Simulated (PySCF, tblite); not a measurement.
# C₃H₆NP: metal-cation adducts, part 2 of 4

tblite 0.8.0 and PySCF 2.14.0. Atoms count from 0. The steps go on from the part before.

## 10. Relaxing the molecule with GFN2-xTB

This step treats C₃H₆CuNP+, `N#CCCP.[Cu+]`.

Job settings and geometry (Å):

```
{"job": {"kind": "relax", "xc": "GFN2-xTB", "basis": "xTB"}, "charge": 1, "multiplicity": 1}
N      3.113400    -0.641100     0.245400
C      1.970300    -0.540300    -0.065900
C      0.585200    -0.426100    -0.380600
C     -0.197600     0.491600     0.572300
P     -2.012700     0.701100     0.253600
H      0.113100    -1.429000    -0.418200
H      0.495500    -0.014800    -1.420300
H     -0.101600     0.089700     1.622700
H      0.264800     1.475100     0.620100
H     -2.324300    -0.677200     0.025100
H     -1.887300     0.976300    -1.162200
Cu    -3.688100     2.180400     1.387100
```

Standard output:

```text
step      E/eV     max force
  0    -498.52931    5.736
  1    -497.67796   22.985
  2    -498.77824    2.104
  3    -498.81419    0.983
  4    -498.86066    1.294
  5    -498.89064    1.485
  6    -498.94912    1.258
  7    -498.96189    0.566
  8    -498.96966    0.326
  9    -498.97375    0.372
 10    -498.97875    0.344
 11    -498.98148    0.180
 12    -498.98357    0.175
 13    -498.98531    0.221
 14    -498.98700    0.156
 15    -498.98834    0.092
 16    -498.98967    0.112
 17    -498.99114    0.171
 18    -498.99269    0.176
 19    -498.99405    0.094
 20    -498.99501    0.071
 21    -498.99555    0.071
 22    -498.99584    0.066
 23    -498.99601    0.038
 24    -498.99622    0.060
 25    -498.99656    0.107
 26    -498.99706    0.129
 27    -498.99757    0.104
 28    -498.99792    0.050
 29    -498.99816    0.049
 30    -498.99844    0.077
 31    -498.99879    0.091
 32    -498.99911    0.066
 33    -498.99933    0.056
 34    -498.99952    0.061
 35    -498.99969    0.059
 36    -498.99981    0.043
 37    -498.99987    0.023
 38    -498.99991    0.017
 39    -498.99995    0.028
 40    -498.99999    0.031
 41    -499.00003    0.019
 42    -499.00007    0.017
 43    -499.00012    0.031
 44    -499.00018    0.043
 45    -499.00022    0.034
 46    -499.00024    0.013
 47    -499.00025    0.007
```

Relaxation path: (not every step is listed) (the energy doesn't fall at every step)

| step | energy from step 0 (eV) | largest force (eV/Å) |
| --- | --- | --- |
| 0 | 0.0000 | 5.7364 |
| 1 | 0.8514 | 22.9854 |
| 2 | -0.2489 | 2.1042 |
| 3 | -0.2849 | 0.9825 |
| 4 | -0.3313 | 1.2944 |
| 5 | -0.3613 | 1.4847 |
| 6 | -0.4198 | 1.2583 |
| 7 | -0.4326 | 0.5663 |
| 8 | -0.4403 | 0.3259 |
| 11 | -0.4522 | 0.1796 |
| 14 | -0.4577 | 0.1556 |
| 17 | -0.4618 | 0.1709 |
| 20 | -0.4657 | 0.0705 |
| 23 | -0.4667 | 0.0377 |
| 26 | -0.4677 | 0.1294 |
| 29 | -0.4688 | 0.0495 |
| 32 | -0.4698 | 0.0658 |
| 35 | -0.4704 | 0.0585 |
| 38 | -0.4706 | 0.0173 |
| 41 | -0.4707 | 0.0190 |
| 42 | -0.4708 | 0.0172 |
| 43 | -0.4708 | 0.0311 |
| 44 | -0.4709 | 0.0433 |
| 45 | -0.4709 | 0.0343 |
| 46 | -0.4709 | 0.0128 |
| 47 | -0.4709 | 0.0073 |

Distances of close pairs at the start and the end, largest changes first:

| bond | before (Å) | after (Å) | change (Å) |
| --- | --- | --- | --- |
| P4–Cu11 | 2.506 | 2.266 | -0.240 |
| P4–H10 | 1.448 | 1.381 | -0.066 |
| P4–H9 | 1.431 | 1.381 | -0.050 |
| N0–C1 | 1.189 | 1.140 | -0.049 |
| C3–H7 | 1.129 | 1.095 | -0.033 |
| C2–H6 | 1.122 | 1.094 | -0.028 |
| C1–C2 | 1.425 | 1.448 | +0.023 |
| C3–P4 | 1.855 | 1.836 | -0.018 |

The final coordinates are the input of the step that follows.

## 11. Vibrational analysis with GFN2-xTB

Job settings and geometry (Å):

```
{"job": {"kind": "ir", "xc": "GFN2-xTB", "basis": "xTB"}, "charge": 1, "multiplicity": 1}
N      3.009711    -0.560423     0.329352
C      1.921041    -0.506672    -0.004683
C      0.531132    -0.417371    -0.401756
C     -0.218809     0.498300     0.578140
P     -1.996526     0.678710     0.154363
H      0.110492    -1.427332    -0.401868
H      0.491777    -0.021817    -1.421017
H     -0.142456     0.100238     1.595811
H      0.238014     1.493942     0.584720
H     -2.385594    -0.640201     0.022440
H     -1.928470     0.971351    -1.194043
Cu    -3.299585     2.016988     1.437534
```

Standard output:

```text
mode    cm-1     km/mol
  1      63.1      2.97
  2      67.1      3.82
  3      70.3      1.12
  4     160.3      4.32
  5     194.9      5.28
  6     323.9      0.27
  7     365.7     10.19
  8     389.4      0.00
  9     503.8      4.38
 10     671.1      2.30
 11     768.0      9.75
 12     805.4     17.39
 13     844.4     10.62
 14     970.2      0.02
 15     980.4     22.22
 16    1039.3      5.30
 17    1089.2      5.45
 18    1099.5     18.46
 19    1200.1     12.18
 20    1206.1      4.41
 21    1289.2     12.26
 22    1411.7     11.59
 23    1415.7      5.48
 24    2390.9     24.05
 25    2406.7     51.78
 26    2424.3    142.46
 27    2936.8      0.02
 28    2950.4     10.89
 29    2960.4      1.35
 30    2968.0      2.35
ZPE 215.125  H(298)-E 239.351  G(298)-E 126.230 kJ/mol  S 379.41 J/(mol K)
```

Which atoms move in the most intense modes:

| cm⁻¹ | km/mol | atoms |
| --- | --- | --- |
| 805 | 17.4 | H9 19 %, H10 16 %, H5 16 %, H6 16 % |
| 980 | 22.2 | C2 45 %, N0 19 % |
| 1100 | 18.5 | H9 48 %, H10 48 % |
| 1200 | 12.2 | H7 32 %, H8 22 %, H5 14 %, C3 13 % |
| 1289 | 12.3 | C2 27 %, H6 21 %, H5 21 %, H8 10 % |
| 2391 | 24.1 | H10 50 %, H9 47 % |
| 2407 | 51.8 | H9 50 %, H10 46 % |
| 2424 | 142.5 | C1 60 %, N0 40 % |

## 12. Relaxing the molecule at PBE0-D3(BJ)/def2-SVP

This step treats C3H6CuNP+, `N#CCCP.[Cu+]`.

The job, as its differences from that of step 11:

```diff
@@ -1,2 +1,2 @@
-{"job": {"kind": "ir", "xc": "GFN2-xTB", "basis": "xTB"}, "charge": 1, "multiplicity": 1}
+{"job": {"xc": "PBE0", "basis": "def2-SVP", "d3": "d3bj", "grid": 1, "kind": "geom"}, "charge": 1, "multiplicity": 1}
 N      3.009711    -0.560423     0.329352
```

Standard output:

```text
step   0  E = -2153.25191507  max force = 0.039859
step   1  E = -2153.25536049  max force = 0.005308
step   2  E = -2153.25530508  max force = 0.002179
step   3  E = -2153.25548914  max force = 0.001478
step   4  E = -2153.25547858  max force = 0.000739
step   5  E = -2153.25550248  max force = 0.000576
step   6  E = -2153.25550707  max force = 0.000317
optimisation converged
```

Wall time 91 s (1 thread of Intel Xeon at 2.70GHz, shared host).

Step by step: (the energy doesn't fall at every step)

| step | energy from step 0 (eV) | largest force component (eV/Å) |
| --- | --- | --- |
| 0 | 0.0000 | 2.0496 |
| 1 | -0.0938 | 0.2729 |
| 2 | -0.0922 | 0.1120 |
| 3 | -0.0973 | 0.0760 |
| 4 | -0.0970 | 0.0380 |
| 5 | -0.0976 | 0.0296 |
| 6 | -0.0977 | 0.0163 |

Distances of close pairs at the start and the end, largest changes first:

| bond | before (Å) | after (Å) | change (Å) |
| --- | --- | --- | --- |
| P4–Cu11 | 2.266 | 2.219 | -0.047 |
| P4–H9 | 1.381 | 1.417 | +0.035 |
| P4–H10 | 1.381 | 1.417 | +0.035 |
| N0–C1 | 1.140 | 1.156 | +0.016 |
| C1–C2 | 1.448 | 1.457 | +0.009 |
| C2–H6 | 1.094 | 1.102 | +0.008 |
| C2–H5 | 1.094 | 1.102 | +0.008 |
| C3–H7 | 1.095 | 1.102 | +0.006 |

The end geometry stands in the next job.

| at the end point | value |
| --- | --- |
| point group (found at 0.08 Å tolerance) | Cs |
| rotational constants (GHz, main isotopes) | 8.344, 0.569, 0.539 |

## 13. Single point (C₃H₆CuNP+): PBE0-D3(BJ)/def2-TZVP

Geometry: PBE0-D3(BJ)/def2-SVP.

Job settings and geometry (Å):

```
{"job": {"kind": "sp", "xc": "PBE0", "basis": "def2-TZVP", "d3": "d3bj", "grid": 2}, "charge": 1, "multiplicity": 1}
N      3.021074    -0.694563     0.229239
C      1.912418    -0.617772    -0.089083
C      0.504031    -0.473892    -0.435298
C     -0.180841     0.482440     0.547128
P     -1.961291     0.753914     0.215720
H      0.031591    -1.469818    -0.416888
H      0.431031    -0.101230    -1.470318
H     -0.100435     0.107631     1.580060
H      0.302137     1.472595     0.532399
H     -2.526230    -0.542866     0.138682
H     -2.030836     1.148847    -1.142915
Cu    -3.065739     2.117912     1.574345
```

Standard output:

```text
coarse grid: 49344 points
cycle   1  E = -2152.0131494808  dE =  2.155e+00  |g| = 4.370e+00  |ddm| = 3.235e+00
cycle   2  E = -2134.7838340790  dE =  1.723e+01  |g| = 8.903e+00  |ddm| = 6.963e+00
cycle   3  E = -2133.8037933856  dE =  9.800e-01  |g| = 7.556e+00  |ddm| = 1.224e+01
cycle   4  E = -2150.5690699500  dE = -1.677e+01  |g| = 3.055e+00  |ddm| = 9.947e+00
cycle   5  E = -2150.1835063133  dE =  3.856e-01  |g| = 2.729e+00  |ddm| = 5.036e+00
cycle   6  E = -2153.5817578413  dE = -3.398e+00  |g| = 1.001e+00  |ddm| = 4.401e+00
cycle   7  E = -2153.6981272386  dE = -1.164e-01  |g| = 7.048e-01  |ddm| = 9.188e-01
cycle   8  E = -2153.7991857753  dE = -1.011e-01  |g| = 1.469e-01  |ddm| = 3.947e-01
cycle   9  E = -2153.8021058371  dE = -2.920e-03  |g| = 8.913e-02  |ddm| = 8.373e-02
cycle  10  E = -2153.8030264959  dE = -9.207e-04  |g| = 5.595e-02  |ddm| = 4.425e-02
cycle  11  E = -2153.8038882284  dE = -8.617e-04  |g| = 1.648e-02  |ddm| = 8.056e-02
cycle  12  E = -2153.8039428900  dE = -5.466e-05  |g| = 4.867e-03  |ddm| = 1.181e-02
cycle  13  E = -2153.8039481455  dE = -5.255e-06  |g| = 2.178e-03  |ddm| = 7.134e-03
final grid: 101816 points
cycle  14  E = -2153.8039840852  dE =  1.971e-06  |g| = 5.147e-03  |ddm| = 4.960e-03
cycle  15  E = -2153.8039695568  dE =  1.453e-05  |g| = 1.384e-02  |ddm| = 6.581e-03
cycle  16  E = -2153.8039868527  dE = -1.730e-05  |g| = 8.380e-04  |ddm| = 4.345e-03
cycle  17  E = -2153.8039870222  dE = -1.695e-07  |g| = 1.885e-04  |ddm| = 6.338e-04
cycle  18  E = -2153.8039870283  dE = -6.106e-09  |g| = 5.472e-05  |ddm| = 1.426e-04
converged SCF energy = -2153.8039870283
```

Run time: 45 s. Hardware: 1 thread of Intel Xeon at 2.70GHz, shared host; peak memory 0.78 GiB.

## 14. Optimising the geometry with GFN2-xTB

This step treats C₃H₆KNP+, `N#CCCP.[K+]`.

Job settings and geometry (Å):

```
{"job": {"kind": "relax", "xc": "GFN2-xTB", "basis": "xTB"}, "charge": 1, "multiplicity": 1}
N      3.113400    -0.641100     0.245400
C      1.970300    -0.540300    -0.065900
C      0.585200    -0.426100    -0.380600
C     -0.197600     0.491600     0.572300
P     -2.012700     0.701100     0.253600
H      0.113100    -1.429000    -0.418200
H      0.495500    -0.014800    -1.420300
H     -0.101600     0.089700     1.622700
H      0.264800     1.475100     0.620100
H     -2.324300    -0.677200     0.025100
H     -1.887300     0.976300    -1.162200
K      5.898400    -0.974600     0.772000
```

Standard output:

```text
step      E/eV     max force
  0    -400.60498    4.545
  1    -400.14406   16.112
  2    -400.76377    1.476
  3    -400.77928    0.590
  4    -400.78949    0.446
  5    -400.79422    0.419
  6    -400.80426    0.333
  7    -400.80938    0.263
  8    -400.81573    0.345
  9    -400.82299    0.362
 10    -400.83383    0.386
 11    -400.84633    0.403
 12    -400.85946    0.389
 13    -400.87051    0.365
 14    -400.87797    0.275
 15    -400.88165    0.119
 16    -400.88320    0.090
 17    -400.88388    0.056
 18    -400.88427    0.045
 19    -400.88446    0.029
 20    -400.88458    0.031
 21    -400.88473    0.044
 22    -400.88490    0.051
 23    -400.88505    0.033
 24    -400.88515    0.028
 25    -400.88523    0.023
 26    -400.88536    0.035
 27    -400.88551    0.036
 28    -400.88566    0.035
 29    -400.88579    0.043
 30    -400.88595    0.043
 31    -400.88617    0.058
 32    -400.88643    0.058
 33    -400.88664    0.033
 34    -400.88676    0.026
 35    -400.88686    0.030
 36    -400.88701    0.038
 37    -400.88724    0.044
 38    -400.88752    0.048
 39    -400.88780    0.049
 40    -400.88811    0.045
 41    -400.88843    0.052
 42    -400.88868    0.037
 43    -400.88880    0.021
 44    -400.88884    0.018
 45    -400.88888    0.019
 46    -400.88892    0.020
 47    -400.88895    0.011
 48    -400.88895    0.006
```

Step by step: (not every step is listed) (the energy doesn't fall at every step)

| step | energy from step 0 (eV) | largest force (eV/Å) |
| --- | --- | --- |
| 0 | 0.0000 | 4.5447 |
| 1 | 0.4609 | 16.1123 |
| 2 | -0.1588 | 1.4763 |
| 3 | -0.1743 | 0.5902 |
| 4 | -0.1845 | 0.4460 |
| 5 | -0.1892 | 0.4186 |
| 6 | -0.1993 | 0.3335 |
| 7 | -0.2044 | 0.2627 |
| 8 | -0.2107 | 0.3449 |
| 11 | -0.2414 | 0.4029 |
| 14 | -0.2730 | 0.2746 |
| 17 | -0.2789 | 0.0556 |
| 20 | -0.2796 | 0.0312 |
| 23 | -0.2801 | 0.0333 |
| 26 | -0.2804 | 0.0345 |
| 29 | -0.2808 | 0.0435 |
| 32 | -0.2815 | 0.0581 |
| 35 | -0.2819 | 0.0304 |
| 38 | -0.2825 | 0.0483 |
| 41 | -0.2835 | 0.0516 |
| 43 | -0.2838 | 0.0211 |
| 44 | -0.2839 | 0.0176 |
| 45 | -0.2839 | 0.0191 |
| 46 | -0.2839 | 0.0197 |
| 47 | -0.2840 | 0.0110 |
| 48 | -0.2840 | 0.0060 |

Distances of close pairs at the start and the end, largest changes first:

| bond | before (Å) | after (Å) | change (Å) |
| --- | --- | --- | --- |
| N0–K11 | 2.854 | 2.456 | -0.398 |
| P4–H10 | 1.448 | 1.397 | -0.051 |
| N0–C1 | 1.189 | 1.147 | -0.042 |
| C3–H7 | 1.129 | 1.093 | -0.036 |
| P4–H9 | 1.431 | 1.397 | -0.034 |
| C2–H6 | 1.122 | 1.094 | -0.027 |
| C3–P4 | 1.855 | 1.873 | +0.018 |
| C2–H5 | 1.109 | 1.094 | -0.015 |

The next job starts from the end point, and lists it.

## 15. Vibrational analysis with GFN2-xTB

Job settings and geometry (Å):

```
{"job": {"kind": "ir", "xc": "GFN2-xTB", "basis": "xTB"}, "charge": 1, "multiplicity": 1}
N      3.060440    -0.660031     0.178411
C      1.956257    -0.587064    -0.123116
C      0.572976    -0.449117    -0.433189
C     -0.107400     0.464486     0.599079
P     -1.936457     0.710721     0.278248
H      0.111104    -1.441303    -0.429546
H      0.476514    -0.029297    -1.439267
H      0.000956     0.045304     1.602491
H      0.365559     1.449680     0.601361
H     -2.207273    -0.641915     0.057068
H     -1.791094     0.961920    -1.088418
K      5.415693    -0.792747     0.860827
```

Standard output:

```text
mode    cm-1     km/mol
  1      44.2      8.18
  2      44.8      4.16
  3     104.1     23.58
  4     124.4     11.95
  5     162.2     17.87
  6     199.7     12.55
  7     275.0      0.96
  8     383.6      3.95
  9     502.8      9.11
 10     674.8      2.73
 11     720.6     10.62
 12     808.0     18.88
 13     859.1     20.47
 14     974.1      0.49
 15     997.3      2.41
 16    1033.9      0.87
 17    1086.7     11.01
 18    1135.0     40.62
 19    1205.5      6.06
 20    1213.6      0.69
 21    1275.1      6.88
 22    1386.6     14.04
 23    1444.3      2.89
 24    2254.6     98.03
 25    2321.8    161.08
 26    2376.4    264.82
 27    2943.8      0.83
 28    2955.3      0.67
 29    2968.0      7.47
 30    2979.5      5.69
ZPE 212.066  H(298)-E 237.412  G(298)-E 122.126 kJ/mol  S 386.67 J/(mol K)
```

The strongest bands and the atoms that carry them (share of the mass-weighted mode):

| cm⁻¹ | km/mol | atoms |
| --- | --- | --- |
| 104 | 23.6 | N0 53 %, C2 19 % |
| 162 | 17.9 | N0 46 %, C2 20 %, C3 14 % |
| 808 | 18.9 | H6 18 %, H5 18 %, H10 15 %, H9 15 % |
| 859 | 20.5 | H9 39 %, H10 39 %, C3 14 % |
| 1135 | 40.6 | H10 48 %, H9 48 % |
| 2255 | 98.0 | H10 49 %, H9 48 % |
| 2322 | 161.1 | H9 48 %, H10 48 % |
| 2376 | 264.8 | C1 60 %, N0 39 % |

## 16. Geometry optimisation at PBE0-D3(BJ)/def2-SVP

This step treats C3H6KNP+, `N#CCCP.[K+]`.

The job, as its differences from that of step 15:

```diff
@@ -1,2 +1,2 @@
-{"job": {"kind": "ir", "xc": "GFN2-xTB", "basis": "xTB"}, "charge": 1, "multiplicity": 1}
+{"job": {"xc": "PBE0", "basis": "def2-SVP", "d3": "d3bj", "grid": 1, "kind": "geom"}, "charge": 1, "multiplicity": 1}
 N      3.060440    -0.660031     0.178411
```

Standard output:

```text
step   0  E = -1112.98324783  max force = 0.015541
step   1  E = -1112.98805712  max force = 0.003719
step   2  E = -1112.98824392  max force = 0.000981
step   3  E = -1112.98826490  max force = 0.000235
step   4  E = -1112.98826628  max force = 0.000104
optimisation converged
```

It took 46 s on 1 thread of Intel Xeon at 2.70GHz, shared host.

Step by step:

| step | energy from step 0 (eV) | largest force component (eV/Å) |
| --- | --- | --- |
| 0 | 0.0000 | 0.7992 |
| 1 | -0.1309 | 0.1912 |
| 2 | -0.1360 | 0.0504 |
| 3 | -0.1365 | 0.0121 |
| 4 | -0.1366 | 0.0053 |

Distances of close pairs at the start and the end, largest changes first:

| bond | before (Å) | after (Å) | change (Å) |
| --- | --- | --- | --- |
| N0–K11 | 2.456 | 2.648 | +0.193 |
| P4–H9 | 1.397 | 1.429 | +0.032 |
| P4–H10 | 1.397 | 1.429 | +0.032 |
| C1–C2 | 1.424 | 1.456 | +0.031 |
| N0–C1 | 1.147 | 1.158 | +0.011 |
| C3–H7 | 1.093 | 1.102 | +0.009 |
| C3–H8 | 1.093 | 1.102 | +0.009 |
| C2–H6 | 1.094 | 1.103 | +0.008 |

The next job starts from the end point, and lists it.

| at the end point | value |
| --- | --- |
| point group (found at 0.08 Å tolerance) | Cs |
| rotational constants (GHz, main isotopes) | 15.450, 0.415, 0.408 |

## 17. Single point (C3H6KNP+): PBE0-D3(BJ)/def2-TZVP

Geometry: PBE0-D3(BJ)/def2-SVP.

Job settings and geometry (Å):

```
{"job": {"kind": "sp", "xc": "PBE0", "basis": "def2-TZVP", "d3": "d3bj", "grid": 2}, "charge": 1, "multiplicity": 1}
N      3.108314    -0.679770     0.198763
C      1.989412    -0.582922    -0.082598
C      0.576853    -0.433950    -0.401480
C     -0.160987     0.475204     0.586832
P     -1.981482     0.723571     0.253315
H      0.131078    -1.442312    -0.420554
H      0.506810    -0.040688    -1.429273
H     -0.074523     0.076576     1.610082
H      0.300531     1.475272     0.603953
H     -2.295032    -0.654132     0.037693
H     -1.853254     1.000720    -1.142976
K      5.666928    -0.886757     0.849875
```

Standard output:

```text
coarse grid: 12080 points
cycle   1  E = -1113.3347754204  dE =  4.963e-01  |g| = 4.530e-01  |ddm| = 2.654e+00
cycle   2  E = -1113.1818057065  dE =  1.530e-01  |g| = 9.583e-01  |ddm| = 9.024e-01
cycle   3  E = -1113.3788889498  dE = -1.971e-01  |g| = 9.648e-02  |ddm| = 4.922e-01
cycle   4  E = -1113.3807060984  dE = -1.817e-03  |g| = 4.174e-02  |ddm| = 9.635e-02
cycle   5  E = -1113.3811312151  dE = -4.251e-04  |g| = 9.058e-03  |ddm| = 3.852e-02
cycle   6  E = -1113.3811531840  dE = -2.197e-05  |g| = 2.067e-03  |ddm| = 1.202e-02
cycle   7  E = -1113.3811539671  dE = -7.831e-07  |g| = 2.871e-04  |ddm| = 2.045e-03
final grid: 101456 points
cycle   8  E = -1113.3701664294  dE = -5.357e-05  |g| = 6.662e-03  |ddm| = 6.967e-02
cycle   9  E = -1113.3701624193  dE =  4.010e-06  |g| = 7.494e-03  |ddm| = 1.041e-02
cycle  10  E = -1113.3701762061  dE = -1.379e-05  |g| = 1.047e-03  |ddm| = 6.573e-03
cycle  11  E = -1113.3701764174  dE = -2.112e-07  |g| = 5.335e-04  |ddm| = 9.356e-04
cycle  12  E = -1113.3701764705  dE = -5.313e-08  |g| = 1.733e-04  |ddm| = 3.074e-04
cycle  13  E = -1113.3701764770  dE = -6.482e-09  |g| = 3.465e-05  |ddm| = 1.171e-04
converged SCF energy = -1113.3701764770
```

It took 27 s on 1 thread of Intel Xeon at 2.70GHz, shared host.

[end of part 2 of 4]
